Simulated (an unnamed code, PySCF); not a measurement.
How the smallest direct gap on the k points sampled of zinc-blende AlN (metastable phase) moves with the method

No measured gap is used here.

All levels are at the same measured cell, a = 4.38 Å.

Task: Put these levels in order of the smallest direct gap on the k points sampled that they give for zinc-blende AlN (metastable phase), smallest first: G0W0@PBE (PySCF), PBE (unnamed code), r²SCAN (unnamed code).

Result: PBE (4.11 eV), r²SCAN (4.78 eV), G0W0@PBE (5.83 eV)

At these levels the smallest gap is indirect and lower: G0W0@PBE 5.05, r²SCAN 3.93, PBE 3.32 eV. Computed values are for a static lattice.  A ± on a computed value is a rough bar: the spread of its extrapolation, a floor set from checks against published values, or a statistical error. Values are at the measured cell. Cutoffs differ between the levels. The unnamed code's density-functional and Hartree–Fock values are scalar-relativistic unless marked +SOC, with PAW data made under PBE.
